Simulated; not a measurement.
Input for the program: R-CCSD(T)/aug-cc-pVDZ on C2H4 (SMILES C=C) with ghost functions, monomers drawn apart or pushed together.

Input:
```yaml
crystal:
  periodic: [false, false, false]
  atoms:
    - {symbol: C, position_ang: [0.55286186, 0.37814664, 0.23238373]}
    - {symbol: C, position_ang: [-0.51979850, -0.33351269, -0.08030164]}
    - {symbol: H, position_ang: [0.50620268, 1.45305112, 0.35926049]}
    - {symbol: H, position_ang: [1.52180358, -0.08345295, 0.37739485]}
    - {symbol: H, position_ang: [-0.47307577, -1.40849635, -0.20638181]}
    - {symbol: H, position_ang: [-1.48923763, 0.12873788, -0.22186758]}
basis:
  gaussian:
    orbitals: aug-cc-pVDZ
    ghost_atoms:
      - {symbol: C, position_ang: [0.53178349, -0.04012139, 5.00718981]}
      - {symbol: O, position_ang: [-0.54255060, -0.10852003, 5.33423082]}
magnetization: {spin_polarized: false}
correlation: {method: ccsd_t, electrons: outside_noble_gas}
scf: {lower_state_search: off}
```

Problem. Predict the final total energy.

Solution. -78.3682 hartree (reference determinant -78.0437, T1 diagnostic 0.010).

Problem. How many basis functions does it have, and what does it roughly cost on one machine?

Solution. 128 functions; about 7 core-seconds (a rough figure).
